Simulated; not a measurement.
**Molecular dynamics of C$_{2}$H$_{7}$B**

input.yaml

```yaml
crystal:
  periodic: [false, false, false]
  atoms:
    - { symbol: B, position_ang: [-0.000254, -0.08642, -0.07257] }
    - { symbol: H, position_ang: [-0.002298, -0.276145, 1.130279] }
    - { symbol: C, position_ang: [1.377568, 0.091872, -0.787821] }
    - { symbol: H, position_ang: [1.776023, -0.938701, -0.891628] }
    - { symbol: H, position_ang: [1.329457, 0.518758, -1.800987] }
    - { symbol: H, position_ang: [2.125269, 0.62981, -0.184837] }
    - { symbol: C, position_ang: [-1.376362, -0.037837, -0.811578] }
    - { symbol: H, position_ang: [-2.116873, -0.748915, -0.413618] }
    - { symbol: H, position_ang: [-1.78765, 0.96659, -0.580932] }
    - { symbol: H, position_ang: [-1.324881, -0.119111, -1.907807] }
basis:
  gaussian: { orbitals: def2-SVP }
hamiltonian:
  xc: pbe0
  dispersion: d4
md:
  timestep: 0.25
  n_steps: 150
  ensemble: nvt_nose_hoover
  temperature: 2000.0
  initial_velocities: maxwell_boltzmann
  seed: 67648
  nose_hoover: { tau: 20.0, chain_length: 5 }
  temperature_schedule:
    - { n_steps: 37, end_temperature: 2000.0 }
    - { n_steps: 113, end_temperature: 500.0 }
```

Run as:

```bash
$ dft run input.yaml --threads 1 --pin off --max-ram 2048MiB --backend cpu --events-out ev --progress --plain --runs-dir out
```

It starts from a relaxed structure.

Output, in part (step lines, the closing report, with atoms numbered from 0):

```
md step     0: t =     0.00 fs  T =  2000.0 K (target 2000.0 K)  F+E_penalty+E_count = -2858.76140669 eV  E_kin = 2.068160 eV  conserved = -2856.69324671 eV  (22 SCF iters)
[... lines left out ...]
Total energy: -2858.12070430 eV, -105.0339985792 hartree
Atom 0 at     0.004537    -0.218099    -0.048988 Å, force     0.921210     0.594507     0.893560 eV/Å
Atom 1 at     0.128719    -0.469130     1.082406 Å, force    -0.147289    -0.574148     1.293013 eV/Å
Atom 2 at     1.288291     0.261381    -0.777298 Å, force     1.775566     1.007682    -2.674169 eV/Å
Atom 3 at     1.138797    -0.131840    -1.851268 Å, force     0.337796     0.734207     0.927688 eV/Å
Atom 4 at     1.430731     1.440731    -0.923238 Å, force    -0.567806    -2.292556     0.439294 eV/Å
Atom 5 at     2.327726    -0.129015    -0.528066 Å, force    -1.190073     0.394319     0.407332 eV/Å
Atom 6 at    -1.312183    -0.136324    -0.793581 Å, force    -0.711952    -0.484998    -1.173471 eV/Å
Atom 7 at    -1.630316     0.904711    -0.586238 Å, force    -0.015357     0.102384    -0.321363 eV/Å
Atom 8 at    -0.947107    -0.237723    -1.845821 Å, force    -1.092227     0.318398     0.128682 eV/Å
Atom 9 at    -2.201831    -0.779560    -0.590038 Å, force     0.690132     0.200206     0.079434 eV/Å
Dipole moment:    -0.028100     0.062316    -0.125023 e Å
```

The steps, from the saved trajectory:

```
time (fs)  T (K)  potential energy less start (eV)  conserved less start (meV/atom)
        0   2000                             0.000                             0.00
     1.25   1844                             0.162                             0.04
      2.5   1517                             0.502                             0.10
     3.75   1220                             0.813                             0.10
        5    994                             1.053                             0.11
     6.25    873                             1.188                             0.13
      7.5    928                             1.144                             0.14
     8.75   1173                             0.910                             0.11
       10   1493                             0.610                             0.05
    11.25   1677                             0.461                             0.02
     12.5   1636                             0.550                             0.07
    13.75   1509                             0.727                             0.10
       15   1387                             0.899                             0.09
    16.25   1244                             1.092                             0.10
     17.5   1130                             1.252                             0.13
    18.75   1127                             1.300                             0.14
       20   1303                             1.170                             0.15
    21.25   1658                             0.866                             0.10
     22.5   2002                             0.588                             0.05
    23.75   2150                             0.516                             0.07
       25   2114                             0.623                             0.09
    26.25   1966                             0.830                             0.10
     27.5   1741                             1.100                             0.12
    28.75   1523                             1.349                             0.14
       30   1422                             1.467                             0.17
    31.25   1525                             1.368                             0.16
     32.5   1776                             1.103                             0.10
    33.75   1990                             0.857                             0.09
       35   2086                             0.699                             0.10
    36.25   2067                             0.619                             0.08
     37.5   1909                             0.641                             0.08
```

All steps were run. The conserved energy stayed within 0.18 meV per atom of its start (net change 0.077 meV per atom), so the integration is sound. The schedule's set-point averaged 998 K over the second half and the system 1787 K, so it lags behind the ramp. A run of 0.037 ps of so small a system gives no equilibrium averages.

The same pairs are bonded in the first frame and the last. Pairs count as bonded within 1.25 times the sum of covalent radii (0.12 Å more for H–H).

Last frame:

```xyz
10
Properties=species:S:1:pos:R:3
B 0.004 -0.218 -0.049
H 0.129 -0.469 1.082
C 1.288 0.261 -0.777
H 1.139 -0.132 -1.851
H 1.431 1.441 -0.923
H 2.328 -0.129 -0.528
C -1.312 -0.136 -0.794
H -1.630 0.905 -0.586
H -0.947 -0.238 -1.846
H -2.202 -0.780 -0.590
```

Run time: 5.1 min on 1 thread of Arm Neoverse V1, on a shared host, peak memory 0.12 GiB.
